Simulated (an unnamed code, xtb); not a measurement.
## C2FS: 3 structures ranked

3 gas-phase structures of C2FS, found in a search over its isomers (lower ones may exist). Each was relaxed with GFN2-xTB:

A. `FC1=[C]S1`, a doublet
B. `[C]#CSF`, a doublet
C. `FC#C[S]`, a doublet

Task: Make a reasoned guess at their ranking by r2SCAN-D4/def2-SVP single-point energy.

Result: Calculated order at r2SCAN-D4/def2-SVP: C (0.0), A (24.3), B (51.5) kcal/mol.

Energies above the lowest of each column, in kcal/mol; the last columns are at PBE0-D3(BJ)/def2-SVP geometries:

```csv
structure,GFN2-xTB,HF/STO-3G,r2SCAN-D4/def2-SVP,PBE0-D3(BJ)/def2-SVP,CCSD(T)/def2-SVP
C,0.0,0.0,0.0,0.0,0.0
A,33.0,44.8,24.3,22.5,22.3
B,51.0,64.0,51.5,50.1,48.4
```

Every level run on C puts it lowest or level with the lowest. Open shells are spin-unrestricted, some with notable spin contamination.

Programs: unnamed code, xtb 6.7.1.

Wall-clock times with 4 atoms in the input: unnamed code (18 runs), 0.18 to 89 s each. They ran on one thread of Intel Xeon 6975P-C (Granite Rapids). Each time covers all that its run computed. The hosts were shared, and the unnamed code was a development build.
